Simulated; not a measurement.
A run for the program: R-CCSD(T)/aug-cc-pVDZ on C2H4 (SMILES C=C) with ghost functions.

Input:
```yaml
crystal:
  periodic: [false, false, false]
  atoms:
    - {symbol: C, position_ang: [-0.44378606, 0.26334721, 0.86129778]}
    - {symbol: C, position_ang: [0.71425943, -0.14896037, 0.36590407]}
    - {symbol: H, position_ang: [-0.82173161, -0.10254413, 1.80829003]}
    - {symbol: H, position_ang: [-1.05551818, 0.98643933, 0.33427706]}
    - {symbol: H, position_ang: [1.09652573, 0.21700552, -0.57961663]}
    - {symbol: H, position_ang: [1.32753172, -0.87556928, 0.88562476]}
basis:
  gaussian:
    orbitals: aug-cc-pVDZ
    ghost_atoms:
      - {symbol: C, position_ang: [-0.55886201, 1.03410294, 4.55665373]}
      - {symbol: O, position_ang: [-0.53542229, -0.34034945, 4.23672080]}
      - {symbol: C, position_ang: [0.77244455, -0.87043174, 4.24161647]}
      - {symbol: H, position_ang: [0.01589684, 1.62229614, 3.83006599]}
      - {symbol: H, position_ang: [-0.14858521, 1.21721938, 5.55821199]}
      - {symbol: H, position_ang: [-1.59880229, 1.35628391, 4.53401673]}
      - {symbol: H, position_ang: [1.41414341, -0.35453817, 3.51637443]}
      - {symbol: H, position_ang: [0.69871041, -1.92235443, 3.96975549]}
      - {symbol: H, position_ang: [1.23230551, -0.78801346, 5.23497963]}
magnetization: {spin_polarized: false}
correlation: {method: ccsd_t, electrons: outside_noble_gas}
scf: {lower_state_search: off}
```

Program output:

```
WARN dft: RAYON_NUM_THREADS=1 ignored (pool sized by the plan → 1); use --threads N
Functional definition: HF
these checks for a lower state are left out or cut short: stability, starts, cluster_reference, orbital_swaps, neighbouring_geometries, increment
integrals: 0.90 GiB planned
1692 factors; integrals over basis functions are off by at most 1.1e-3 eV
mean field: 0.56 GiB planned
mean field evaluation 1: about -2121.8859 eV, gradient 2.6e1 eV
mean field evaluation 2: about -2121.8860 eV, gradient 2.6e1 eV
mean field evaluation 4: about -2123.6686 eV, gradient 1.9e0 eV
mean field evaluation 8: about -2123.6825 eV, gradient 8.4e-5 eV
mean field -2123.68245107 eV, -78.0438905930 hartree, gradient 1.4e-6 eV, S^2 0.000000; 0 other end points of the search recorded, 0 dependent functions left out
2 core orbitals not correlated
reference -2123.68245107 eV, -78.0438905930 hartree; 6, 6 occupied and 197, 197 virtual orbitals, 1692 factors
second order -7.75407598 eV of doubles, -0.00000000 eV of singles
coupled cluster: 1.37 GiB planned
cycle   1  -8.25703936 eV  change   -5.0e-1 eV  update   6.1e-2
cycle   2  -8.50878103 eV  change   -2.5e-1 eV  update   2.1e-2
cycle   3  -8.54463882 eV  change   -3.6e-2 eV  update   8.0e-3
cycle   4  -8.54548096 eV  change   -8.4e-4 eV  update   2.5e-3
cycle   5  -8.54559287 eV  change   -1.1e-4 eV  update   5.7e-4
cycle   6  -8.54560161 eV  change   -8.7e-6 eV  update   1.7e-4
cycle   7  -8.54561529 eV  change   -1.4e-5 eV  update   3.9e-5
cycle   8  -8.54562429 eV  change   -9.0e-6 eV  update   1.2e-5
perturbative correction -0.30260664 eV, -0.0111205890 hartree
Total energy: -2132.53068200 eV, -78.3690570824 hartree
Checks for a lower state left out: stability, starts, cluster_reference, orbital_swaps, neighbouring_geometries, increment
```

The run converged.

Cost: roughly 4 core-minutes.
